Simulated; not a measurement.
System: H2Si, triplet (an excited state: the ground state is a singlet): map of symmetric stretch and bend. Scanned: Si-H bond length and H-Si-H angle.

Calculation: CCSDT(Q) on UHF/cc-pVDZ, frozen core.

Energy in kJ/mol above the lowest grid point; x is the Si-H bond length (Å), y the H-Si-H angle (°).

```
|96545689999|
|95444578999|
|95433467999|
|83222346799|
|73111235689|
|62100124689|
|62000124579|
|62000124689|
|73100134689|
|94322345799|
|96544457899|
|99766679999|
```
Scale: ten equal steps from 0.0 (start of '0') to 206.3 (end of '9'), in the order '0123456789'; x runs from 1.26 to 2.00, y from 70.0 (bottom) to 180 (top).

Values above 206 kJ/mol are shown as the top step.

Q: Where are the minima of this surface on the grid?

A: Points that lie below all their neighbours on the grid: x = 1.49, y = 118.78 (0.0 kJ/mol).
